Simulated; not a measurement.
**How far each method lies from UCCSDT(Q) for Al–C–OH⁺, doublet**

Geometry: that of the Al–C–OH, singlet, kept fixed.

```csv
atom,x (Å),y (Å),z (Å)
Al,-0.0099,-0.1606,2.1989
C,0.1472,-0.1009,0.2654
O,-0.0264,-0.2878,-0.9802
H,-0.1110,0.5493,-1.4840
```

Basis cc-pVDZ. Only valence electrons are correlated (noble-gas cores frozen), which leaves 13 electrons in 44 orbitals. R marks a restricted (for open shells ROHF) determinant, U an unrestricted one. Active spaces: frontier = (9e, 9o) about the gap.

Full CI isn't at hand for all of this; UCCSDT(Q) serves as the reference, and is uncertain by about the last step of the cluster series. The frozen core follows each run's orbitals, which can shift R against U totals by a few meV.

Unrestricted rows (U) aren't spin-pure: their determinants' ⟨S²⟩ exceeds S(S+1) by up to 0.42, so they mix in states of higher spin. For open shells CISD is restricted-active-space CI with the open shells as a complete middle space.

- UHF ⟨S²⟩: 1.174
- T1 diagnostic (RCCSD): 0.0291
- largest doubles amplitude (RCCSD): 0.087
- T1 diagnostic (UCCSD): 0.0729

```tsv
level	E − E(UCCSDT(Q)) (kcal/mol)	share of correlation (%)	wall time
RHF	228.89	0.00	–
UHF	223.53	2.34	–
RMP2	28.28	87.64	–
UMP2	31.91	86.06	–
CISD	31.26	86.34	6 s
RCCSD	8.74	96.18	–
UCCSD	9.01	96.06	–
RCCSD(T)	1.42	99.38	5.5 s
UCCSD(T)	1.56	99.32	10 s
BCCD(T)	1.36	99.40	6 s
RCCSDT	0.70	99.70	–
UCCSDT	0.73	99.68	–
RCCSDT(Q)	0.14	99.94	2.3 min
CASSCF (frontier space)	141.84	38.03	–
MRCISD (frontier space)	14.66	93.60	–
MRCISD+Q (frontier space)	1.97	99.14	28 s
```

The correlation energy at UCCSDT(Q), counted from RHF, is -9.926 eV. That run took 2.5 min on 1 thread of Arm Neoverse V2, shared host.

Times hold each run's SCF and search for its determinant on a shared host, so for small cases they say little of a method's own cost; they ran on 1 thread of Arm Neoverse V2.
